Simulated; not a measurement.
Species: N (charge 0, quartet).

Parts of the frozen-core correlation energy in def2-SVP (unnamed code hartree). Frozen orbitals: 1; correlated occupied orbitals by spin: 4 and 1; virtual: 9 and 12. Open shells are spin-unrestricted. No spin-orbit coupling. Non-relativistic.

```csv
term,value
reference (HF),-54.33653
MP2 opposite-spin,(withheld)
MP2 same-spin,-0.02121
CCSD correlation,(withheld)
(T),(withheld)
CCSDT minus CCSD(T),-0.00015
CCSDT(Q) minus CCSD(T),-0.00017
T1 diagnostic,0.004
largest doubles amplitude,0.036
<S^2> of the reference,3.757
```

Question: What belongs in the gaps?

Answer: 
- MP2 opposite-spin, value: -0.04838
- CCSD correlation, value: -0.08447
- (T), value: -0.00071
